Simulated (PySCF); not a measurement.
# One shape, several levels: C2H8N2 (1,2-dimethylhydrazine)

Aim: a comparison of 6 runs (CAM-B3LYP/cc-pVDZ, M06-2X/cc-pVDZ, M06-L/cc-pVDZ, PBE0/cc-pVDZ, TPSS/cc-pVDZ, wB97X/cc-pVDZ) of C2H8N2 (1,2-dimethylhydrazine). Input form: a Python script.

Program for the calculation: PySCF 2.14.0.

## Step 1: The structure to begin with

The species is C2H8N2 (12 atoms), meant as a singlet with charge 0. SMILES: `CNNC`. The coordinates come from a GFN2-xTB relaxation. This is one conformer, not always the lowest.

Bond lengths: C1–N2 1.457 Å, N2–N3 1.409 Å, N3–C4 1.456 Å, C1–H5 1.098 Å, C1–H6 1.088 Å, C1–H7 1.091 Å, N2–H8 1.017 Å, N3–H9 1.017 Å, C4–H10 1.099 Å, C4–H11 1.091 Å, C4–H12 1.088 Å. Some angles: C1–N2–N3 116.8°, N2–N3–C4 116.8°, C1–N2–H8 110.1°, N3–N2–H8 107.4°, N2–C1–H5 114.7°, N2–C1–H6 107.6°, N2–C1–H7 108.4°, N2–N3–H9 107.4°, C4–N3–H9 110.1°, N3–C4–H10 114.7°.

## Step 2: The energy at CAM-B3LYP/cc-pVDZ (run 1)

The input, job.py:

```python
from pyscf import gto, dft

system = gto.M(
    atom=[
    ('C', (-1.110020, 0.997050, -0.221620)),
    ('N', (-0.864130, -0.071800, 0.736770)),
    ('N', (0.477080, -0.462720, 0.923380)),
    ('C', (1.224170, -0.839550, -0.268640)),
    ('H', (-0.875310, 0.742120, -1.263930)),
    ('H', (-2.163920, 1.261090, -0.158000)),
    ('H', (-0.516310, 1.865090, 0.069560)),
    ('H', (-1.390760, -0.902780, 0.477500)),
    ('H', (0.951060, 0.295740, 1.408280)),
    ('H', (1.392400, -0.021540, -0.982890)),
    ('H', (0.685090, -1.641470, -0.775170)),
    ('H', (2.190640, -1.221240, 0.054750)),
],
    basis='cc-pvdz',
    verbose=3,
    max_memory=1860,
    spin=0,
)

mf = dft.RKS(system)
mf.xc = 'cam-b3lyp'
mf.conv_tol = 1e-10
mf.grids.level = 5
mf.kernel()
if not mf.converged:
    mf = mf.newton().run(mf.mo_coeff, mf.mo_occ)

energy = mf.e_tot
print(f'total energy: {energy:.8f} hartree')
```

On the command line:

```bash
$ OMP_NUM_THREADS=1 python job.py
```

Output:

```text
converged SCF energy = -190.379662234891
total energy: -190.37966223 hartree
```

Run time: 48 s. Hardware: 1 thread of Intel Xeon at 2.70GHz, shared host; peak memory 0.49 GiB.

## Step 3: A single-point energy at M06-2X/cc-pVDZ (run 2)

The input, input.xyz:

```xyz
12

C     -1.110020     0.997050    -0.221620
N     -0.864130    -0.071800     0.736770
N      0.477080    -0.462720     0.923380
C      1.224170    -0.839550    -0.268640
H     -0.875310     0.742120    -1.263930
H     -2.163920     1.261090    -0.158000
H     -0.516310     1.865090     0.069560
H     -1.390760    -0.902780     0.477500
H      0.951060     0.295740     1.408280
H      1.392400    -0.021540    -0.982890
H      0.685090    -1.641470    -0.775170
H      2.190640    -1.221240     0.054750
```

The input, input.py:

```python
from pyscf import gto, dft

system = gto.M(
    atom='input.xyz',
    charge=0,
    basis='cc-pvdz',
    max_memory=1860,
    verbose=3,
)

mf = dft.RKS(system)
mf.xc = 'm06-2x'
mf.conv_tol = 1e-10
mf.grids.level = 5
mf.kernel()
if not mf.converged:
    mf = mf.newton().run(mf.mo_coeff, mf.mo_occ)

etot = mf.e_tot
print('E = %.10f Eh' % etot)
```

On the command line:

```bash
$ OMP_NUM_THREADS=1 python input.py
```

Output:

```text
converged SCF energy = -190.390809062947
E = -190.3908090629 Eh
```

It took 56 s on 1 thread of Intel Xeon at 2.70GHz, shared host; peak memory 0.54 GiB.

Runs 3 to 5 aren't shown in full; the table further down has their settings and results.

## Step 4: The energy at wB97X/cc-pVDZ (run 6)

The input, geometry.xyz:

```xyz
12

C     -1.110020     0.997050    -0.221620
N     -0.864130    -0.071800     0.736770
N      0.477080    -0.462720     0.923380
C      1.224170    -0.839550    -0.268640
H     -0.875310     0.742120    -1.263930
H     -2.163920     1.261090    -0.158000
H     -0.516310     1.865090     0.069560
H     -1.390760    -0.902780     0.477500
H      0.951060     0.295740     1.408280
H      1.392400    -0.021540    -0.982890
H      0.685090    -1.641470    -0.775170
H      2.190640    -1.221240     0.054750
```

The input, run.py:

```python
from pyscf import gto, dft

mol = gto.M(
    atom='geometry.xyz',
    verbose=3,
    basis='cc-pvdz',
    max_memory=1860,
)

mf = dft.RKS(mol)
mf.xc = 'wb97x'
mf.grids.level = 5
mf.conv_tol = 1e-10
mf.kernel()
if not mf.converged:
    mf = mf.newton().run(mf.mo_coeff, mf.mo_occ)

energy = mf.e_tot
print(f'total energy: {energy:.8f} hartree')
```

On the command line:

```bash
$ OMP_NUM_THREADS=1 python run.py
```

Output:

```text
converged SCF energy = -190.435188887041
total energy: -190.43518889 hartree
```

Run time: 45 s. Hardware: 1 thread of Intel Xeon at 2.70GHz, shared host; peak memory 0.49 GiB.

## Step 5: The series

| run | level | energy (Eh) | dipole moment (D) | HOMO energy (eV) | LUMO energy (eV) | wall time |
| --- | --- | --- | --- | --- | --- | --- |
| 1 | CAM-B3LYP/cc-pVDZ | -190.379662 | 1.47 | -7.21 | 2.74 | 48 s |
| 2 | M06-2X/cc-pVDZ | -190.390809 | 1.52 | -7.23 | 2.62 | 56 s |
| 3 | M06-L/cc-pVDZ | -190.457411 | 1.39 | -4.60 | 1.88 | 48 s |
| 4 | PBE0/cc-pVDZ | -190.259051 | 1.47 | -5.81 | 1.87 | 24 s |
| 5 | TPSS/cc-pVDZ | -190.513863 | 1.35 | -4.39 | 1.29 | 51 s |
| 6 | wB97X/cc-pVDZ | -190.435189 | 1.53 | -8.27 | 3.99 | 45 s |

## Step 6: Outcome

```
            quantity          value
 run 6: total energy  -190.43519 Eh
run 6: dipole moment         1.53 D
  run 6: HOMO energy       -8.27 eV
  run 6: LUMO energy        3.99 eV
run 6: HOMO–LUMO gap       12.26 eV
```

What this shows: The dipole moment (its size) runs from 1.35 D (TPSS/cc-pVDZ) to 1.53 D (wB97X/cc-pVDZ). The HOMO–LUMO gap runs from 5.68 eV (TPSS/cc-pVDZ) to 12.26 eV (wB97X/cc-pVDZ). Totals of different functionals can't be ranked against each other. All runs together took 4.6 min, the longest 56 s.
